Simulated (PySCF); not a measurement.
Ionisation of methyl vinyl ketone

Parent: `C=CC(C)=O` (C4H6O). Non-hydrogen atoms are numbered in `[CH2:1]=[CH:2][C:3]([CH3:4])=[O:5]`.

Level of theory: ωB97X-D3(BJ)/ma-def2-TZVP single points in PySCF, grid level 2; every species was optimised with PBE0-D3(BJ)/def2-SVP. Thermal corrections: PBE0-D3(BJ)/def2-SVP frequencies, unscaled, ideal gas at 298.15 K and 1 bar, quasi-RRHO entropy.

Frontier levels of the parent: HOMO -9.91 eV, LUMO 0.45 eV.

Oxidation to the radical cation:
* Vertical ionisation energy (electronic): 9.67 eV
* Adiabatic ionisation energy (with zero-point energy): 9.51 eV
* Adiabatic, electronic part: 9.57 eV
* Vertical gap at the product's structure: 9.41 eV
* Inner reorganisation energy (four-point): 258 meV
* Relaxation of product / of parent: 100 / 158 meV
* ⟨S²⟩ of the product: 0.758
* Largest spin populations: O5 0.85, C4 0.13, C2 0.10
* Largest changes of atomic charge: O5 0.44, C1 0.12
* Distances that move most (Å): C2–C3 1.495 → 1.455; C3–O5 1.211 → 1.224; C1–C2 1.336 → 1.347; C3–C4 1.507 → 1.512
* Potential in DMF: 7.23 V absolute, 2.69 V against Fc+/Fc computed at 4.54 V (solvation -23 → -241 kJ/mol)

Solvents are IEF-PCM continua (electrostatics only, gas-phase structures); absolute potentials refer to an electron at rest in vacuum. Fc+/Fc in DMF, 4.54 V, is ωB97X-D3(BJ)/ma-def2-TZVP on PBE0-D3(BJ)/def2-SVP structures with GFN2-xTB thermal terms. Benchmark calculations put it near 5.0 V in acetonitrile and DMSO, so it is about 0.5 V low, and the value against it can read up to that much too high.

Measured values (NIST Chemistry WebBook, evaluated or the median of agreeing entries): adiabatic ionisation energy 9.65 eV (computed 9.51, difference -0.14).

Structures, frequencies and single points took 11 min of wall time on 1 thread of Arm Neoverse V1 (shared host), launched as `OMP_NUM_THREADS=1 python redox_run.py task.json out`.
